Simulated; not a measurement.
## Relative stability

The two ends of one reaction step of CH$_{3}$FO$_{2}$S, closed shell (PBE0-D4/def2-TZVP).

A:

```tsv
atom	x (Å)	y (Å)	z (Å)
H1	0.3277	0.9603	1.4289
O2	-0.5329	-0.2568	0.7783
C3	-0.3092	-0.5016	-0.3869
O4	-0.9352	-1.4676	-1.0499
S5	0.8339	0.3127	-1.4313
H6	1.2336	1.1594	-0.4605
F7	0.9353	1.6795	1.5539
H8	-1.5533	-1.8859	-0.4325
```

B:

```
atom    x (Å)    y (Å)    z (Å)
  H1   0.0316   0.5025   1.1121
  O2  -0.5228  -0.2458   0.7790
  C3  -0.2523  -0.4792  -0.4814
  O4  -0.9667  -1.4689  -0.9713
  S5   0.8421   0.3268  -1.4191
  H6   1.2671   1.4583   0.1627
  F7   1.1472   1.7184   1.0931
  H8  -1.5463  -1.8119  -0.2752
```

Basis: def2-TZVPP; cores frozen in the correlated methods. B3LYP uses VWN-RPA correlation.

(1) Which structure is lower at CCSD(T), and by how much? (An estimate is asked for; the value comes from the calculation.)

T1 diagnostic: at most 0.016.

Answers

(1) The calculation gives: A, by 6.43 kcal/mol (electronic energy, against the other). By their contacts, A is a complex of CH₂O₂S ([O][C]([OH])[SH]) + HF and B is a complex of CH₂O₂S ([OH][C]([OH])[S]) + HF.

All methods give the same order:

```json
{"method": "SPW92", "E(B) − E(A) (kcal/mol)": "0.30"}
{"method": "PBE-D4", "E(B) − E(A) (kcal/mol)": "4.06"}
{"method": "BLYP-D4", "E(B) − E(A) (kcal/mol)": "5.88"}
{"method": "r2SCAN-D4", "E(B) − E(A) (kcal/mol)": "4.36"}
{"method": "B97M-V", "E(B) − E(A) (kcal/mol)": "5.68"}
{"method": "PBE0-D4", "E(B) − E(A) (kcal/mol)": "4.39"}
{"method": "B3LYP-D4", "E(B) − E(A) (kcal/mol)": "5.88"}
{"method": "r2SCAN0-D4", "E(B) − E(A) (kcal/mol)": "4.52"}
{"method": "BHLYP-D4", "E(B) − E(A) (kcal/mol)": "6.56"}
{"method": "CAM-B3LYP-D4", "E(B) − E(A) (kcal/mol)": "5.90"}
{"method": "wB97X-V", "E(B) − E(A) (kcal/mol)": "6.34"}
{"method": "wB97M-V", "E(B) − E(A) (kcal/mol)": "5.23"}
{"method": "B2PLYP", "E(B) − E(A) (kcal/mol)": "6.15"}
{"method": "PBE-QIDH", "E(B) − E(A) (kcal/mol)": "5.11"}
{"method": "RPA on PBE", "E(B) − E(A) (kcal/mol)": "6.72"}
{"method": "HF", "E(B) − E(A) (kcal/mol)": "9.84"}
{"method": "MP2", "E(B) − E(A) (kcal/mol)": "5.84"}
{"method": "CCSD", "E(B) − E(A) (kcal/mol)": "7.19"}
{"method": "CCSD(T)", "E(B) − E(A) (kcal/mol)": "6.43"}
```

Labels in which every atom is bracketed show which atoms are joined, not bond orders.

For scale, one of the runs: CCSD(T)/def2-TZVPP, 208 basis functions, launched by `dft run in.yaml --threads 4 --pin off --events-out ev --progress --plain --max-ram 9574MiB`. The run took 89 s on 4 CPU threads of an Arm Neoverse V1 (shared host), with 3 GiB of host memory at its peak.
